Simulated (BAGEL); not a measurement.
# C2H6B (SMILES [BH]CC): UHF/def2-SVPD (density fitting with qzvpp-jkfit)

Aim: the vertical doublet–quartet gap of C2H6B at UHF/def2-SVPD (density fitting with qzvpp-jkfit), from 2 runs. 

The calculation is run with BAGEL 1.2.2.

### 1 Starting point

C2H6B: 9 atoms, total charge 0, spin state doublet. As SMILES, `[BH]CC`. The coordinates come from a PBE0-D4/def2-TZVP relaxation. This is one conformer, not always the lowest.

Bond lengths: B1–C2 1.537 Å, C2–C3 1.524 Å, B1–H4 1.197 Å, C2–H5 1.103 Å, C2–H6 1.103 Å, C3–H7 1.093 Å, C3–H8 1.092 Å, C3–H9 1.092 Å. Some angles: B1–C2–C3 119.1°, B1–C2–H5 105.7°, B1–C2–H6 105.7°, C3–C2–H5 110.9°, C3–C2–H6 110.9°, C2–B1–H4 127.6°, C2–C3–H7 111.8°, C2–C3–H8 110.9°, C2–C3–H9 110.9°, H5–C2–H6 103.0°.

### 2 A single-point energy at UHF/def2-SVPD (density fitting with qzvpp-jkfit)

File job.json:

```json
{ "bagel": [

{
  "title": "molecule",
  "basis": "def2-svpd.json",
  "df_basis": "qzvpp-jkfit",
  "angstrom": "true",
  "geometry": [
    { "atom": "B", "xyz": [   -1.415300,    0.517300,   -0.623600 ] },
    { "atom": "C", "xyz": [    0.077500,    0.346900,   -0.300600 ] },
    { "atom": "C", "xyz": [    0.504700,   -0.731500,    0.688600 ] },
    { "atom": "H", "xyz": [   -1.915600,    1.307200,   -1.370300 ] },
    { "atom": "H", "xyz": [    0.580700,    0.211000,   -1.273200 ] },
    { "atom": "H", "xyz": [    0.428600,    1.341200,    0.024500 ] },
    { "atom": "H", "xyz": [    1.588300,   -0.746200,    0.828800 ] },
    { "atom": "H", "xyz": [    0.197300,   -1.721000,    0.344100 ] },
    { "atom": "H", "xyz": [    0.042200,   -0.571000,    1.664600 ] }
  ]
},
{ "title": "uhf", "nopen": 1 },
{ "title": "print", "file": "orbitals.molden", "orbitals": "true" }

]}
```

The basis set def2-SVPD is read from a file made from the Basis Set Exchange's data (not shown).

Run with:

```bash
$ BAGEL_NUM_THREADS=1 BAGEL job.json > job.out
```

Output:

```text
* using 1 threads per process

  ===============================================================
  ===============================================================

  *** Geometry ***

  { "atom" : "B", "xyz" : [     -2.674529,      0.977555,     -1.178433 ] },
  { "atom" : "C", "xyz" : [      0.146454,      0.655546,     -0.568052 ] },
  { "atom" : "C", "xyz" : [      0.953745,     -1.382335,      1.301265 ] },
  { "atom" : "H", "xyz" : [     -3.619959,      2.470250,     -2.589492 ] },
  { "atom" : "H", "xyz" : [      1.097364,      0.398732,     -2.405999 ] },
  { "atom" : "H", "xyz" : [      0.809937,      2.534501,      0.046298 ] },
  { "atom" : "H", "xyz" : [      3.001452,     -1.410114,      1.566205 ] },
  { "atom" : "H", "xyz" : [      0.372843,     -3.252219,      0.650255 ] },
  { "atom" : "H", "xyz" : [      0.079746,     -1.079034,      3.145638 ] },

  Number of auxiliary basis functions:      333

  Since a DF basis is specified, we compute 2- and 3-index integrals:
    o Being stored without compression. Storage requirement is 0.031 GB

  Number of basis functions:      108
  Number of electrons      :       23

    * METHOD: MOLECULE                             0.09

  *** Open-shell HF ***

  === Nuclear Repulsion ===
    63.1540652359

      * DIIS with orbital gradients will be used.

  === UHF iteration (def2-svpd.json) ===
      0       -103.60950920          0.03026755           0.04
      1       -103.73643066          0.01585471           0.05
      2       -103.75866824          0.00680485           0.04
      3       -103.76397763          0.00151502           0.04
      4       -103.76470238          0.00027573           0.04
      5       -103.76475885          0.00010254           0.05
      6       -103.76476985          0.00003188           0.05
      7       -103.76477167          0.00001274           0.05
      8       -103.76477208          0.00000390           0.05
      9       -103.76477213          0.00000142           0.04
     10       -103.76477214          0.00000071           0.04
     11       -103.76477215          0.00000025           0.04
     12       -103.76477215          0.00000010           0.04
     13       -103.76477215          0.00000004           0.04
     14       -103.76477215          0.00000002           0.04
     15       -103.76477215          0.00000001           0.04
     16       -103.76477215          0.00000001           0.04
    * SCF iteration converged.

    * S^2 (UHF) is 0.7535

    * Permanent dipole moment:
           (   -0.380047,    -0.107664,     0.049356) a.u.

    * METHOD: UHF                                  0.83

    * METHOD: PRINT                                0.02

  ===============================================================
```

Wall time 1.1 s (1 thread of AMD EPYC 9R45 (Zen 5), shared host); peak memory 0.1 GiB.

### 3 The quartet at the same level

File input.json:

```json
{ "bagel" : [

{
  "title" : "molecule",
  "basis" : "def2-svpd.json",
  "df_basis" : "qzvpp-jkfit",
  "angstrom" : true,
  "geometry" : [
    { "atom" : "B", "xyz" : [   -1.415300,    0.517300,   -0.623600 ] },
    { "atom" : "C", "xyz" : [    0.077500,    0.346900,   -0.300600 ] },
    { "atom" : "C", "xyz" : [    0.504700,   -0.731500,    0.688600 ] },
    { "atom" : "H", "xyz" : [   -1.915600,    1.307200,   -1.370300 ] },
    { "atom" : "H", "xyz" : [    0.580700,    0.211000,   -1.273200 ] },
    { "atom" : "H", "xyz" : [    0.428600,    1.341200,    0.024500 ] },
    { "atom" : "H", "xyz" : [    1.588300,   -0.746200,    0.828800 ] },
    { "atom" : "H", "xyz" : [    0.197300,   -1.721000,    0.344100 ] },
    { "atom" : "H", "xyz" : [    0.042200,   -0.571000,    1.664600 ] }
  ]
},
{ "title" : "uhf", "nopen" : 3 },
{ "title" : "print", "file" : "orbitals.molden", "orbitals" : true }

]}
```

The basis set def2-SVPD is read from a file made from the Basis Set Exchange's data (not shown).

Run with:

```bash
$ BAGEL_NUM_THREADS=1 BAGEL input.json > input.out
```

Output:

```text
* using 1 threads per process

  ===============================================================
  ===============================================================

  *** Geometry ***

  { "atom" : "B", "xyz" : [     -2.674529,      0.977555,     -1.178433 ] },
  { "atom" : "C", "xyz" : [      0.146454,      0.655546,     -0.568052 ] },
  { "atom" : "C", "xyz" : [      0.953745,     -1.382335,      1.301265 ] },
  { "atom" : "H", "xyz" : [     -3.619959,      2.470250,     -2.589492 ] },
  { "atom" : "H", "xyz" : [      1.097364,      0.398732,     -2.405999 ] },
  { "atom" : "H", "xyz" : [      0.809937,      2.534501,      0.046298 ] },
  { "atom" : "H", "xyz" : [      3.001452,     -1.410114,      1.566205 ] },
  { "atom" : "H", "xyz" : [      0.372843,     -3.252219,      0.650255 ] },
  { "atom" : "H", "xyz" : [      0.079746,     -1.079034,      3.145638 ] },

  Number of auxiliary basis functions:      333

  Since a DF basis is specified, we compute 2- and 3-index integrals:
    o Being stored without compression. Storage requirement is 0.031 GB

  Number of basis functions:      108
  Number of electrons      :       23

    * METHOD: MOLECULE                             0.09

  *** Open-shell HF ***

  === Nuclear Repulsion ===
    63.1540652359

      * DIIS with orbital gradients will be used.

  === UHF iteration (def2-svpd.json) ===
      0       -103.41180463          0.02544865           0.04
      1       -103.53236619          0.01255852           0.04
      2       -103.55534557          0.00602652           0.04
      3       -103.56151470          0.00245981           0.04
      4       -103.56465230          0.00089216           0.04
      5       -103.56515009          0.00051823           0.04
      6       -103.56538306          0.00036090           0.04
      7       -103.56554618          0.00028599           0.05
      8       -103.56577675          0.00015765           0.04
      9       -103.56585453          0.00007717           0.04
     10       -103.56586450          0.00005797           0.04
     11       -103.56587010          0.00003311           0.05
     12       -103.56587193          0.00002071           0.05
     13       -103.56587256          0.00000944           0.05
     14       -103.56587266          0.00000410           0.04
     15       -103.56587268          0.00000204           0.04
     16       -103.56587269          0.00000086           0.04
     17       -103.56587269          0.00000058           0.04
     18       -103.56587269          0.00000041           0.04
     19       -103.56587269          0.00000028           0.04
     20       -103.56587269          0.00000018           0.04
     21       -103.56587269          0.00000010           0.04
     22       -103.56587269          0.00000006           0.05
     23       -103.56587269          0.00000002           0.05
     24       -103.56587269          0.00000001           0.05
    * SCF iteration converged.

    * S^2 (UHF) is 3.7586

    * Permanent dipole moment:
           (   -1.530145,     0.117552,    -0.281484) a.u.

    * METHOD: UHF                                  1.17

    * METHOD: PRINT                                0.02

  ===============================================================
```

It took 1.5 s on 1 thread of AMD EPYC 9R45 (Zen 5), shared host; peak memory 0.099 GiB.

### 4 What came out

At UHF/def2-SVPD (density fitting with qzvpp-jkfit):

| quantity | value |
| --- | --- |
| doublet: total energy | -103.76477 Eh |
| doublet: dipole moment | 1.01 D |
| doublet: ⟨S²⟩ | 0.753 |
| quartet: total energy | -103.56587 Eh |
| quartet: dipole moment | 3.97 D |
| quartet: ⟨S²⟩ | 3.759 |
| vertical energy of the quartet above the doublet | 5.412 eV |

At this shape the quartet lies 5.41 eV (125 kcal/mol) above the doublet.
